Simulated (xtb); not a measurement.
# C3H6NS (SMILES CCC([NH])=S): GFN0-xTB

Aim: the vertical doublet–quartet gap of C3H6NS at GFN0-xTB, from 2 runs. 

Program for the calculation: xtb 6.7.1.

11 further runs of the same task are left out: 11 set aside as unsound or not needed.

## (1) Starting point

C3H6NS: 11 atoms, total charge 0, spin state doublet. As SMILES, `CCC([NH])=S`. The coordinates come from a GFN2-xTB relaxation. This is one conformer, not always the lowest.

Bond lengths: C1–C2 1.524 Å, C2–C3 1.532 Å, C3–N4 1.262 Å, C3–S5 1.700 Å, C1–H6 1.088 Å, C1–H7 1.088 Å, C1–H8 1.088 Å, C2–H9 1.093 Å, C2–H10 1.090 Å, N4–H11 1.014 Å. Some angles: C1–C2–C3 109.2°, C2–C3–N4 123.5°, C2–C3–S5 111.9°, N4–C3–S5 124.6°, C1–C2–H9 110.5°, C1–C2–H10 110.1°, C3–C2–H9 108.0°, C3–C2–H10 110.2°, C2–C1–H6 109.7°, C2–C1–H7 110.5°.

## (2) Energy and gradient at GFN0-xTB

struc.tmol

```
$coord
     -1.913536673796      0.679016391101      1.351135281846  c
      0.884656387982      0.696496357753      0.667300089128  c
      1.232139227778     -0.499171155820     -1.945983271356  c
      1.420601614187     -2.849725893197     -2.302933639036  n
      1.243194125608      1.705855772700     -4.283461103950  s
     -2.173903139247      1.470830534580      3.230411221003  h
     -2.988677455141      1.807674216295      0.011338356748  h
     -2.658995835438     -1.237676125324      1.335563938579  h
      1.968735573896     -0.416533432390      2.028432022173  h
      1.602676726295      2.626927183104      0.666033972624  h
      1.383109447875     -3.983712746062     -0.757836867759  h
$end
```

The run is started by

```sh
$ xtb struc.tmol -c 0 --uhf 1 --grad --gfn 0 | tee run.log
```

What it wrote, shortened:

```text
* xtb version 6.7.1
[...]
          :  # basis functions                  38          :
[...]
          :  # electrons                        29          :
[...]
 Zeroth order Hamiltonian       ...        0 min,  0.000 sec ( 10.641%)
[...]
         ::                     SUMMARY                     ::
         :::::::::::::::::::::::::::::::::::::::::::::::::::::
         :: total energy             -15.812898594453 Eh    ::
         :: gradient norm              0.063297102038 Eh/a0 ::
         :: HOMO-LUMO gap              3.484923497230 eV    ::
         ::.................................................::
         :: H0 energy                -15.925483609247 Eh    ::
         :: repulsion energy           0.198129133049 Eh    ::
         :: electrostat energy        -0.071696931354 Eh    ::
         :: -> Gsolv                   0.000000000000 Eh    ::
         ::    -> Gsasa                0.000000000000 Eh    ::
         ::    -> Gshift               0.000000000000 Eh    ::
         :: dispersion energy         -0.003064747977 Eh    ::
         :: short-range corr.         -0.010782438924 Eh    ::
         :: add. restraining           0.000000000000 Eh    ::
         :: total charge              -0.000000000000 e     ::
         :::::::::::::::::::::::::::::::::::::::::::::::::::::
[...]
        15        1.0006           -0.3995184             -10.8715 (HOMO)
        16                         -0.2714499              -7.3865 (LUMO)
[...]
     #   Z          covCN         q      C6AA      α(0)
     1   6 c        3.754    -0.374    31.956     8.157
     2   6 c        3.874    -0.188    27.004     7.481
     3   6 c        2.864     0.458    20.451     7.389
     4   7 n        1.835    -0.902    50.178    10.536
     5  16 s        1.111    -0.083   142.347    20.181
     6   1 h        0.925     0.145     1.428     1.869
     7   1 h        0.925     0.157     1.345     1.814
     8   1 h        0.925     0.161     1.319     1.796
     9   1 h        0.924     0.113     1.673     2.022
    10   1 h        0.925     0.110     1.697     2.037
    11   1 h        0.860     0.403     0.474     1.079
[...]
     #   Z sym  total        # sym  WBO       # sym  WBO       # sym  WBO
 ---------------------------------------------------------------------------
     1   6 c    3.979 --     2 c    1.005     8 h    0.981     7 h    0.981
                             6 h    0.979
     2   6 c    3.980 --     1 c    1.005    10 h    0.973     9 h    0.966
                             3 c    0.910     5 s    0.106
     3   6 c    3.877 --     4 n    1.625     5 s    1.331     2 c    0.910
     4   7 n    2.840 --     3 c    1.625    11 h    0.966     5 s    0.195
     5  16 s    1.695 --     3 c    1.331     4 n    0.195     2 c    0.106
     6   1 h    0.983 --     1 c    0.979
     7   1 h    0.983 --     1 c    0.981
     8   1 h    0.982 --     1 c    0.981
     9   1 h    0.981 --     2 c    0.966
    10   1 h    0.985 --     2 c    0.973
    11   1 h    0.986 --     4 n    0.966
[...]
          | TOTAL ENERGY              -15.812898594453 Eh   |
          | GRADIENT NORM               0.063297102038 Eh/α |
          | HOMO-LUMO GAP               3.484923497230 eV   |
           -------------------------------------------------
[...]
```

Standard error:

```text
normal termination of xtb
```

It took 0.03 s on 1 thread of Intel Xeon 6975P-C (Granite Rapids), shared host.

## (3) The quartet at the same level

xtb.inp

```
$chrg 0
$spin 3
$end
```

struc.xyz

```xyz
11
start
C     -1.01260000     0.35932000     0.71499000
C      0.46814000     0.36857000     0.35312000
C      0.65202000    -0.26415000    -1.02977000
N      0.75175000    -1.50801000    -1.21866000
S      0.65787000     0.90270000    -2.26671000
H     -1.15038000     0.77833000     1.70946000
H     -1.58154000     0.95658000     0.00600000
H     -1.40708000    -0.65495000     0.70675000
H      1.04181000    -0.22042000     1.07340000
H      0.84810000     1.39011000     0.35245000
H      0.73191000    -2.10809000    -0.40103000
```

The run is started by

```sh
$ xtb struc.xyz --grad --input xtb.inp --gfn0 > struc.out
```

What it wrote, shortened:

```text
* xtb version 6.7.1
[...]
          :  # basis functions                  38          :
[...]
          :  # electrons                        29          :
[...]
 Zeroth order Hamiltonian       ...        0 min,  0.000 sec ( 10.428%)
[...]
         ::                     SUMMARY                     ::
         :::::::::::::::::::::::::::::::::::::::::::::::::::::
         :: total energy             -15.670833032407 Eh    ::
         :: gradient norm              0.200549336705 Eh/a0 ::
         :: HOMO-LUMO gap              2.585329133182 eV    ::
         ::.................................................::
         :: H0 energy                -15.783418047206 Eh    ::
         :: repulsion energy           0.198129133054 Eh    ::
         :: electrostat energy        -0.071696931354 Eh    ::
         :: -> Gsolv                   0.000000000000 Eh    ::
         ::    -> Gsasa                0.000000000000 Eh    ::
         ::    -> Gshift               0.000000000000 Eh    ::
         :: dispersion energy         -0.003064747977 Eh    ::
         :: short-range corr.         -0.010782438924 Eh    ::
         :: add. restraining           0.000000000000 Eh    ::
         :: total charge               0.000000000000 e     ::
         :::::::::::::::::::::::::::::::::::::::::::::::::::::
[...]
        16        1.0000           -0.2714499              -7.3865 (HOMO)
        17                         -0.1764408              -4.8012 (LUMO)
[...]
     #   Z          covCN         q      C6AA      α(0)
     1   6 C        3.754    -0.374    31.956     8.157
     2   6 C        3.874    -0.188    27.004     7.481
     3   6 C        2.864     0.458    20.451     7.389
     4   7 N        1.835    -0.902    50.178    10.536
     5  16 S        1.111    -0.083   142.347    20.181
     6   1 H        0.925     0.145     1.428     1.869
     7   1 H        0.925     0.157     1.345     1.814
     8   1 H        0.925     0.161     1.319     1.796
     9   1 H        0.924     0.113     1.673     2.022
    10   1 H        0.925     0.110     1.697     2.037
    11   1 H        0.860     0.403     0.474     1.079
[...]
          | TOTAL ENERGY              -15.670833032407 Eh   |
          | GRADIENT NORM               0.200549336705 Eh/α |
          | HOMO-LUMO GAP               2.585329133182 eV   |
           -------------------------------------------------
[...]
```

Standard error:

```text
normal termination of xtb
```

Run time: 0.03 s. Hardware: 1 thread of Intel Xeon 6975P-C (Granite Rapids), shared host.

## (4) What came out

At GFN0-xTB:

| quantity | value |
| --- | --- |
| doublet: total energy | -15.81290 Eh |
| doublet: dipole moment | 4.26 D |
| doublet: HOMO energy (partly filled) | -10.87 eV |
| doublet: LUMO energy | -7.39 eV |
| doublet: dispersion energy | -8.05 kJ/mol |
| doublet: largest force on an atom | 2.525 eV/Å |
| doublet: mean polarisability (D4 model) | 64.4 bohr³ |
| quartet: total energy | -15.67083 Eh |
| quartet: dipole moment | 6.07 D |
| quartet: HOMO energy (partly filled) | -7.39 eV |
| quartet: LUMO energy | -4.80 eV |
| quartet: dispersion energy | -8.05 kJ/mol |
| quartet: largest force on an atom | 7.526 eV/Å |
| quartet: mean polarisability (D4 model) | 64.4 bohr³ |
| vertical energy of the quartet above the doublet | 3.866 eV |

**Reading.** The method runs without spin polarisation, so open shells lack the exchange term that lowers high spin: such gaps come out too high and can have the wrong sign. The largest force (doublet) is 2.53 eV/Å: the shape isn't a stationary point for this species at this level. At this shape the quartet lies 3.87 eV (89 kcal/mol) above the doublet.
